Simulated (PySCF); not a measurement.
Start geometry of 3-dimethylamino-1-propyne, `C(#C)CN(C)C` from GFN2-xTB (Å):
```
atom  x, y, z in Å
C1     1.4228   -2.5704   -0.9108
C2     0.7060   -1.7945   -0.3488
C3    -0.1470   -0.8460    0.3428
N4    -0.4571    0.3067   -0.4917
C5     0.7319    1.0658   -0.8129
C6    -1.4671    1.1393    0.1210
H7     2.0416   -3.2593   -1.4034
H8     0.3495   -0.5505    1.2894
H9    -1.0880   -1.3473    0.5940
H10    0.4675    1.8617   -1.5078
H11    1.4547    0.4074   -1.2918
H12    1.2010    1.5175    0.0775
H13   -1.1424    1.5699    1.0831
H14   -1.7088    1.9560   -0.5578
H15   -2.3690    0.5517    0.2896
```

Q: What comes out of this run: PBE0-D3(BJ)/def2-SVP geometry optimisation, gas phase (PySCF)?

A: 
```
atom  x, y, z in Å
C1     1.399   -2.566   -0.954
C2     0.681   -1.767   -0.397
C3    -0.175   -0.805    0.294
N4    -0.479    0.370   -0.493
C5     0.692    1.137   -0.836
C6    -1.501    1.171    0.126
H7     2.031   -3.279   -1.450
H8     0.302   -0.550    1.271
H9    -1.125   -1.308    0.546
H10    0.417    1.951   -1.524
H11    1.427    0.496   -1.344
H12    1.191    1.594    0.050
H13   -1.194    1.599    1.109
H14   -1.769    2.010   -0.533
H15   -2.409    0.570    0.291
```

The energy falls by 1.3 kcal/mol over 4 energy and gradient evaluations, the largest force component goes from 0.0137 to 2.6e-04 Eh/bohr, and the atoms move by 0.038 Å rms after alignment. The bond that changes most is C1–H7 (terminal alkyne carbon to alkyne hydrogen), which lengthens by 0.025 Å. Bonds longer at the end by more than 0.005 Å: 11 of 14; shorter: 3. Among the angles that change most is H8–C3–H9, from 108.1° to 105.8°. Rotational constants go from 8188, 2205, 1860 to 8143, 2163, 1823 MHz. The orientation of the end geometry is arbitrary; only internal coordinates are fixed.

The run used 129 basis functions and 30 SCF cycles in all. Time: 22 s of wall time; peak memory 0.71 GiB. Hardware: AMD EPYC 9R14, one thread, no GPU, on a shared host.

No frequency check. The numbers are those of one conformer.
